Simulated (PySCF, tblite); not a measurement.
# CH₄O: deprotonation, part 3 of 3

tblite 0.8.0 and PySCF 2.14.0. Atoms count from 0. Earlier steps stand in the parts before.

## 22. Single point (CH3O−, [CH2-]O, multiplicity 1): wavefunction

Geometry: PBE0-D3(BJ)/ma-def2-SVP.

Job settings and geometry (Å):

```
{"job": {"kind": "sp", "xc": "CCSD(T)", "basis": "ma-def2-TZVP", "grid": 2}, "charge": -1, "multiplicity": 1}
C     -0.285354    -0.205659     0.011658
O      0.904948     0.486615    -0.545826
H     -0.343475    -1.186707    -0.523037
H     -1.171485     0.368423    -0.359181
H      1.416696     0.673856     0.237016
```

Level: wavefunction single point, frozen core, gas phase.

Log:

```text
final grid: 38536 points
cycle   1  E = -114.3417921972  dE = -9.064e-02  |g| = 4.977e-01  |ddm| = 1.455e+00
cycle   2  E = -114.3826575344  dE = -4.087e-02  |g| = 3.421e-01  |ddm| = 6.803e-01
cycle   3  E = -114.4029944937  dE = -2.034e-02  |g| = 3.996e-02  |ddm| = 1.936e-01
cycle   4  E = -114.4039850298  dE = -9.905e-04  |g| = 1.404e-02  |ddm| = 9.529e-02
cycle   5  E = -114.4042165342  dE = -2.315e-04  |g| = 7.777e-03  |ddm| = 6.199e-02
cycle   6  E = -114.4042879329  dE = -7.140e-05  |g| = 2.938e-03  |ddm| = 3.856e-02
cycle   7  E = -114.4043113673  dE = -2.343e-05  |g| = 1.008e-03  |ddm| = 3.337e-02
cycle   8  E = -114.4043138985  dE = -2.531e-06  |g| = 2.626e-04  |ddm| = 1.389e-02
cycle   9  E = -114.4043140474  dE = -1.489e-07  |g| = 8.978e-05  |ddm| = 3.785e-03
cycle  10  E = -114.4043140671  dE = -1.968e-08  |g| = 3.128e-05  |ddm| = 1.503e-03
cycle  11  E = -114.4043140690  dE = -1.874e-09  |g| = 9.354e-06  |ddm| = 3.606e-04
converged SCF energy = -114.4043140690
E(HF, exact integrals) = -114.4043494428
E(MP2) = -114.8374652714
E(CCSD) = -114.8519979310
E(CCSD(T)) = -114.8690832530
T1 diagnostic = 0.0162
```

Run time: 15 s. Hardware: 1 thread of Arm Neoverse V1, shared host; peak memory 0.56 GiB.

## 23. Deprotonation: CCSD(T)/ma-def2-TZVP

This step combines the energies above: geometries from PBE0-D3(BJ)/ma-def2-SVP, zero-point and thermal terms from PBE0-D3(BJ)/ma-def2-SVP.

Job settings and geometry (Å):

```
{"job": {"kind": "ac", "geom": {"xc": "PBE0", "basis": "ma-def2-SVP", "d3": "d3bj", "grid": 1}, "hess": 1, "level": {"xc": "CCSD(T)", "basis": "ma-def2-TZVP"}}, "charge": 0, "multiplicity": 1}
C     -0.350199    -0.003326     0.009010
O      0.924793    -0.405149    -0.414797
H     -0.496445    -0.128330     1.098254
H     -1.083951    -0.641967    -0.502974
H     -0.575176     1.046958    -0.255025
H      1.589747     0.134921     0.020534
```

Output (the driver's rows laid out field by field):

```text
deprotonation site by site, CCSD(T)/ma-def2-TZVP // PBE0-D3(BJ)/ma-def2-SVP

row 1
  formula                 CH3O
  charge                  -1
  multiplicity            1
  smiles                  C[O-]
  kept                    yes
  pieces                  1
  point_group             C3v
  atom                    1
  element                 O
  electronic              1636.12
  enthalpy                1598.38
  free_energy             1571.04
  share_gas               1.0

row 2
  formula                 CH3O
  charge                  -1
  multiplicity            1
  smiles                  [CH2-]O
  kept                    yes
  pieces                  1
  point_group             Cs
  atom                    0
  element                 C
  electronic              1770.05
  enthalpy                1735.26
  free_energy             1703.48
  share_gas               6.274e-24
```

Run time: 47 s. Hardware: 1 thread of Arm Neoverse V1, shared host; peak memory 0.56 GiB.

Energy needed to remove a proton (kJ/mol, gas phase, 298 K for the thermal columns):

```csv
site,product,electronic,enthalpy,free energy
O1,C[O-],1636.1,1598.4,1571.0
C0,[CH2-]O,1770.0,1735.3,1703.5
```

## 24. Single point (CH₄O): wavefunction

Geometry: PBE0-D3(BJ)/ma-def2-SVP.

Job settings and geometry (Å):

```
{"job": {"kind": "sp", "xc": "MP2", "basis": "ma-def2-TZVP", "grid": 2}, "charge": 0, "multiplicity": 1}
C     -0.350199    -0.003326     0.009010
O      0.924793    -0.405149    -0.414797
H     -0.496445    -0.128330     1.098254
H     -1.083951    -0.641967    -0.502974
H     -0.575176     1.046958    -0.255025
H      1.589747     0.134921     0.020534
```

With the program's defaults for keys left out, this is: wavefunction single point, frozen core, gas phase.

Log:

```text
final grid: 43904 points
cycle   1  E = -115.0456242346  dE =  5.963e-02  |g| = 4.725e-01  |ddm| = 1.420e+00
cycle   2  E = -115.0803123012  dE = -3.469e-02  |g| = 2.697e-01  |ddm| = 3.605e-01
cycle   3  E = -115.0922426647  dE = -1.193e-02  |g| = 3.977e-02  |ddm| = 1.244e-01
cycle   4  E = -115.0926458769  dE = -4.032e-04  |g| = 8.781e-03  |ddm| = 3.139e-02
cycle   5  E = -115.0926709426  dE = -2.507e-05  |g| = 2.155e-03  |ddm| = 8.817e-03
cycle   6  E = -115.0926727444  dE = -1.802e-06  |g| = 6.204e-04  |ddm| = 2.717e-03
cycle   7  E = -115.0926729325  dE = -1.881e-07  |g| = 1.465e-04  |ddm| = 9.723e-04
cycle   8  E = -115.0926729464  dE = -1.385e-08  |g| = 2.542e-05  |ddm| = 2.520e-04
cycle   9  E = -115.0926729468  dE = -4.072e-10  |g| = 4.859e-06  |ddm| = 3.971e-05
converged SCF energy = -115.0926729468
E(HF, exact integrals) = -115.0926966676
E(MP2) = -115.5089431023
```

It took 1.2 s on 1 thread of Arm Neoverse V1, shared host.

## 25. Single point (CH3O−, C[O-], multiplicity 1): wavefunction

Geometry: PBE0-D3(BJ)/ma-def2-SVP.

Job settings and geometry (Å):

```
{"job": {"kind": "sp", "xc": "MP2", "basis": "ma-def2-TZVP", "grid": 2}, "charge": -1, "multiplicity": 1}
C     -0.274508    -0.036303    -0.032114
O      0.939050    -0.391768    -0.411333
H     -0.372437     0.386228     1.031932
H     -1.070957    -0.864551    -0.031292
H     -0.784830     0.780983    -0.658228
```

Level: wavefunction single point, frozen core, gas phase.

Log:

```text
final grid: 38536 points
cycle   1  E = -114.3308811480  dE =  1.325e-02  |g| = 7.627e-01  |ddm| = 1.372e+00
cycle   2  E = -114.3732019999  dE = -4.232e-02  |g| = 6.774e-01  |ddm| = 1.230e+00
cycle   3  E = -114.4563249939  dE = -8.312e-02  |g| = 3.654e-02  |ddm| = 5.509e-01
cycle   4  E = -114.4568568602  dE = -5.319e-04  |g| = 9.795e-03  |ddm| = 6.055e-02
cycle   5  E = -114.4568908632  dE = -3.400e-05  |g| = 3.522e-03  |ddm| = 1.572e-02
cycle   6  E = -114.4568950416  dE = -4.178e-06  |g| = 9.846e-04  |ddm| = 4.527e-03
cycle   7  E = -114.4568955608  dE = -5.192e-07  |g| = 1.960e-04  |ddm| = 2.200e-03
cycle   8  E = -114.4568955897  dE = -2.887e-08  |g| = 4.037e-05  |ddm| = 5.702e-04
cycle   9  E = -114.4568955909  dE = -1.272e-09  |g| = 8.817e-06  |ddm| = 1.283e-04
converged SCF energy = -114.4568955909
E(HF, exact integrals) = -114.4569380118
E(MP2) = -114.8905537807
```

Run time: 0.95 s. Hardware: 1 thread of Arm Neoverse V1, shared host.

## 26. Single point (CH3O−, [CH2-]O, multiplicity 1): wavefunction

Geometry: PBE0-D3(BJ)/ma-def2-SVP.

Job settings and geometry (Å):

```
{"job": {"kind": "sp", "xc": "MP2", "basis": "ma-def2-TZVP", "grid": 2}, "charge": -1, "multiplicity": 1}
C     -0.285354    -0.205659     0.011658
O      0.904948     0.486615    -0.545826
H     -0.343475    -1.186707    -0.523037
H     -1.171485     0.368423    -0.359181
H      1.416696     0.673856     0.237016
```

Level: wavefunction single point, frozen core, gas phase.

Log:

```text
final grid: 38536 points
cycle   1  E = -114.3417921972  dE = -9.064e-02  |g| = 4.977e-01  |ddm| = 1.455e+00
cycle   2  E = -114.3826575344  dE = -4.087e-02  |g| = 3.421e-01  |ddm| = 6.803e-01
cycle   3  E = -114.4029944937  dE = -2.034e-02  |g| = 3.996e-02  |ddm| = 1.936e-01
cycle   4  E = -114.4039850298  dE = -9.905e-04  |g| = 1.404e-02  |ddm| = 9.529e-02
cycle   5  E = -114.4042165342  dE = -2.315e-04  |g| = 7.777e-03  |ddm| = 6.199e-02
cycle   6  E = -114.4042879329  dE = -7.140e-05  |g| = 2.938e-03  |ddm| = 3.856e-02
cycle   7  E = -114.4043113673  dE = -2.343e-05  |g| = 1.008e-03  |ddm| = 3.337e-02
cycle   8  E = -114.4043138985  dE = -2.531e-06  |g| = 2.626e-04  |ddm| = 1.389e-02
cycle   9  E = -114.4043140474  dE = -1.489e-07  |g| = 8.978e-05  |ddm| = 3.785e-03
cycle  10  E = -114.4043140671  dE = -1.968e-08  |g| = 3.128e-05  |ddm| = 1.503e-03
cycle  11  E = -114.4043140690  dE = -1.874e-09  |g| = 9.354e-06  |ddm| = 3.606e-04
converged SCF energy = -114.4043140690
E(HF, exact integrals) = -114.4043494428
E(MP2) = -114.8374650881
```

Wall time 0.98 s (1 thread of Arm Neoverse V1, shared host).

## 27. Deprotonation: MP2/ma-def2-TZVP

This step combines the energies above: geometries from PBE0-D3(BJ)/ma-def2-SVP, zero-point and thermal terms from PBE0-D3(BJ)/ma-def2-SVP.

Job settings and geometry (Å):

```
{"job": {"kind": "ac", "geom": {"xc": "PBE0", "basis": "ma-def2-SVP", "d3": "d3bj", "grid": 1}, "hess": 1, "level": {"xc": "MP2", "basis": "ma-def2-TZVP"}}, "charge": 0, "multiplicity": 1}
C     -0.350199    -0.003326     0.009010
O      0.924793    -0.405149    -0.414797
H     -0.496445    -0.128330     1.098254
H     -1.083951    -0.641967    -0.502974
H     -0.575176     1.046958    -0.255025
H      1.589747     0.134921     0.020534
```

Output (the driver's rows laid out field by field):

```text
deprotonation site by site, MP2/ma-def2-TZVP // PBE0-D3(BJ)/ma-def2-SVP

row 1
  formula                 CH3O
  charge                  -1
  multiplicity            1
  smiles                  C[O-]
  kept                    yes
  pieces                  1
  point_group             C3v
  atom                    1
  element                 O
  electronic              1623.58
  enthalpy                1585.85
  free_energy             1558.51
  share_gas               1.0

row 2
  formula                 CH3O
  charge                  -1
  multiplicity            1
  smiles                  [CH2-]O
  kept                    yes
  pieces                  1
  point_group             Cs
  atom                    0
  element                 C
  electronic              1762.97
  enthalpy                1728.18
  free_energy             1696.4
  share_gas               6.962e-25
```

Run time: 3.2 s. Hardware: 1 thread of Arm Neoverse V1, shared host.

Energy needed to remove a proton (kJ/mol, gas phase, 298 K for the thermal columns):

```csv
site,product,electronic,enthalpy,free energy
O1,C[O-],1623.6,1585.8,1558.5
C0,[CH2-]O,1763.0,1728.2,1696.4
```

## 28. Single point (CH₄O): HF/ma-def2-TZVP

Geometry: PBE0-D3(BJ)/ma-def2-SVP.

Job settings and geometry (Å):

```
{"job": {"kind": "sp", "xc": "HF", "basis": "ma-def2-TZVP", "grid": 2}, "charge": 0, "multiplicity": 1}
C     -0.350199    -0.003326     0.009010
O      0.924793    -0.405149    -0.414797
H     -0.496445    -0.128330     1.098254
H     -1.083951    -0.641967    -0.502974
H     -0.575176     1.046958    -0.255025
H      1.589747     0.134921     0.020534
```

Log:

```text
final grid: 43904 points
cycle   1  E = -115.0456242346  dE =  5.963e-02  |g| = 4.725e-01  |ddm| = 1.420e+00
cycle   2  E = -115.0803123012  dE = -3.469e-02  |g| = 2.697e-01  |ddm| = 3.605e-01
cycle   3  E = -115.0922426647  dE = -1.193e-02  |g| = 3.977e-02  |ddm| = 1.244e-01
cycle   4  E = -115.0926458769  dE = -4.032e-04  |g| = 8.781e-03  |ddm| = 3.139e-02
cycle   5  E = -115.0926709426  dE = -2.507e-05  |g| = 2.155e-03  |ddm| = 8.817e-03
cycle   6  E = -115.0926727444  dE = -1.802e-06  |g| = 6.204e-04  |ddm| = 2.717e-03
cycle   7  E = -115.0926729325  dE = -1.881e-07  |g| = 1.465e-04  |ddm| = 9.723e-04
cycle   8  E = -115.0926729464  dE = -1.385e-08  |g| = 2.542e-05  |ddm| = 2.520e-04
cycle   9  E = -115.0926729468  dE = -4.072e-10  |g| = 4.859e-06  |ddm| = 3.971e-05
converged SCF energy = -115.0926729468
```

Wall time 0.26 s (1 thread of Arm Neoverse V1, shared host).

## 29. Single point (CH₃O−, C[O-], multiplicity 1): HF/ma-def2-TZVP

Geometry: PBE0-D3(BJ)/ma-def2-SVP.

Job settings and geometry (Å):

```
{"job": {"kind": "sp", "xc": "HF", "basis": "ma-def2-TZVP", "grid": 2}, "charge": -1, "multiplicity": 1}
C     -0.274508    -0.036303    -0.032114
O      0.939050    -0.391768    -0.411333
H     -0.372437     0.386228     1.031932
H     -1.070957    -0.864551    -0.031292
H     -0.784830     0.780983    -0.658228
```

Log:

```text
final grid: 38536 points
cycle   1  E = -114.3308811480  dE =  1.325e-02  |g| = 7.627e-01  |ddm| = 1.372e+00
cycle   2  E = -114.3732019999  dE = -4.232e-02  |g| = 6.774e-01  |ddm| = 1.230e+00
cycle   3  E = -114.4563249939  dE = -8.312e-02  |g| = 3.654e-02  |ddm| = 5.509e-01
cycle   4  E = -114.4568568602  dE = -5.319e-04  |g| = 9.795e-03  |ddm| = 6.055e-02
cycle   5  E = -114.4568908632  dE = -3.400e-05  |g| = 3.522e-03  |ddm| = 1.572e-02
cycle   6  E = -114.4568950416  dE = -4.178e-06  |g| = 9.846e-04  |ddm| = 4.527e-03
cycle   7  E = -114.4568955608  dE = -5.192e-07  |g| = 1.960e-04  |ddm| = 2.200e-03
cycle   8  E = -114.4568955897  dE = -2.887e-08  |g| = 4.037e-05  |ddm| = 5.702e-04
cycle   9  E = -114.4568955909  dE = -1.272e-09  |g| = 8.817e-06  |ddm| = 1.283e-04
converged SCF energy = -114.4568955909
```

It took 0.22 s on 1 thread of Arm Neoverse V1, shared host.

## 30. Single point (CH₃O−, [CH2-]O, multiplicity 1): HF/ma-def2-TZVP

Geometry: PBE0-D3(BJ)/ma-def2-SVP.

Job settings and geometry (Å):

```
{"job": {"kind": "sp", "xc": "HF", "basis": "ma-def2-TZVP", "grid": 2}, "charge": -1, "multiplicity": 1}
C     -0.285354    -0.205659     0.011658
O      0.904948     0.486615    -0.545826
H     -0.343475    -1.186707    -0.523037
H     -1.171485     0.368423    -0.359181
H      1.416696     0.673856     0.237016
```

Log:

```text
final grid: 38536 points
cycle   1  E = -114.3417921972  dE = -9.064e-02  |g| = 4.977e-01  |ddm| = 1.455e+00
cycle   2  E = -114.3826575344  dE = -4.087e-02  |g| = 3.421e-01  |ddm| = 6.803e-01
cycle   3  E = -114.4029944937  dE = -2.034e-02  |g| = 3.996e-02  |ddm| = 1.936e-01
cycle   4  E = -114.4039850298  dE = -9.905e-04  |g| = 1.404e-02  |ddm| = 9.529e-02
cycle   5  E = -114.4042165342  dE = -2.315e-04  |g| = 7.777e-03  |ddm| = 6.199e-02
cycle   6  E = -114.4042879329  dE = -7.140e-05  |g| = 2.938e-03  |ddm| = 3.856e-02
cycle   7  E = -114.4043113673  dE = -2.343e-05  |g| = 1.008e-03  |ddm| = 3.337e-02
cycle   8  E = -114.4043138985  dE = -2.531e-06  |g| = 2.626e-04  |ddm| = 1.389e-02
cycle   9  E = -114.4043140474  dE = -1.489e-07  |g| = 8.978e-05  |ddm| = 3.785e-03
cycle  10  E = -114.4043140671  dE = -1.968e-08  |g| = 3.128e-05  |ddm| = 1.503e-03
cycle  11  E = -114.4043140690  dE = -1.874e-09  |g| = 9.354e-06  |ddm| = 3.606e-04
converged SCF energy = -114.4043140690
```

Run time: 0.24 s. Hardware: 1 thread of Arm Neoverse V1, shared host.

## 31. Deprotonation: HF/ma-def2-TZVP

This step combines the energies above: geometries from PBE0-D3(BJ)/ma-def2-SVP, zero-point and thermal terms from PBE0-D3(BJ)/ma-def2-SVP.

Job settings and geometry (Å):

```
{"job": {"kind": "ac", "geom": {"xc": "PBE0", "basis": "ma-def2-SVP", "d3": "d3bj", "grid": 1}, "hess": 1, "level": {"xc": "HF", "basis": "ma-def2-TZVP"}}, "charge": 0, "multiplicity": 1}
C     -0.350199    -0.003326     0.009010
O      0.924793    -0.405149    -0.414797
H     -0.496445    -0.128330     1.098254
H     -1.083951    -0.641967    -0.502974
H     -0.575176     1.046958    -0.255025
H      1.589747     0.134921     0.020534
```

Output (the driver's rows laid out field by field):

```text
deprotonation site by site, HF/ma-def2-TZVP // PBE0-D3(BJ)/ma-def2-SVP

row 1
  formula                 CH3O
  charge                  -1
  multiplicity            1
  smiles                  C[O-]
  kept                    yes
  pieces                  1
  point_group             C3v
  atom                    1
  element                 O
  electronic              1669.23
  enthalpy                1631.5
  free_energy             1604.16
  share_gas               1.0

row 2
  formula                 CH3O
  charge                  -1
  multiplicity            1
  smiles                  [CH2-]O
  kept                    yes
  pieces                  1
  point_group             Cs
  atom                    0
  element                 C
  electronic              1807.29
  enthalpy                1772.5
  free_energy             1740.72
  share_gas               1.19e-24
```

Run time: 0.82 s. Hardware: 1 thread of Arm Neoverse V1, shared host.

Energy needed to remove a proton (kJ/mol, gas phase, 298 K for the thermal columns):

```csv
site,product,electronic,enthalpy,free energy
O1,C[O-],1669.2,1631.5,1604.2
C0,[CH2-]O,1807.3,1772.5,1740.7
```

## 32. What came out

What follows sums up all 3 parts.

| quantity | value |
| --- | --- |
| strongest single infrared mode (GFN2-xTB) | 374 cm⁻¹, 152 km/mol |
| zero-point energy (GFN2-xTB) | 31.2 kcal/mol |
| point group | Cs |
| rotational constants (main isotopes) | 127.46, 25.13, 24.26 GHz |
| surface potential, least and greatest | -1.66 V and 2.28 V |
| ΔH of deprotonation, O1 (M06-2X/ma-def2-TZVP) | 1593.8 kJ/mol |
| ΔH of deprotonation, C0 (M06-2X/ma-def2-TZVP) | 1730.8 kJ/mol |
| ΔH of deprotonation, O1 (CCSD(T)/ma-def2-TZVP) | 1598.4 kJ/mol |
| ΔH of deprotonation, C0 (CCSD(T)/ma-def2-TZVP) | 1735.3 kJ/mol |
| ΔH of deprotonation, O1 (MP2/ma-def2-TZVP) | 1585.8 kJ/mol |
| ΔH of deprotonation, C0 (MP2/ma-def2-TZVP) | 1728.2 kJ/mol |
| ΔH of deprotonation, O1 (HF/ma-def2-TZVP) | 1631.5 kJ/mol |
| ΔH of deprotonation, C0 (HF/ma-def2-TZVP) | 1772.5 kJ/mol |

What this shows: All 12 modes are real, so the xTB geometry is a minimum. The strongest single mode, at 374 cm⁻¹, moves mainly H5. GFN2-xTB is a fitted tight-binding method: band positions and strengths are rough. Its intensities can rank the bands wrongly. Over 2 steps the energy fell by 0.009 eV; of the close pairs, C0–H3 changed most, 1.088 to 1.099 Å (PBE0/ma-def2-SVP). At M06-2X/ma-def2-TZVP the ΔH of deprotonation runs from 1593.8 kJ/mol (O1) to 1730.8 kJ/mol (C0). At CCSD(T)/ma-def2-TZVP the ΔH of deprotonation runs from 1598.4 kJ/mol (O1) to 1735.3 kJ/mol (C0). At MP2/ma-def2-TZVP the ΔH of deprotonation runs from 1585.8 kJ/mol (O1) to 1728.2 kJ/mol (C0). At HF/ma-def2-TZVP the ΔH of deprotonation runs from 1631.5 kJ/mol (O1) to 1772.5 kJ/mol (C0).
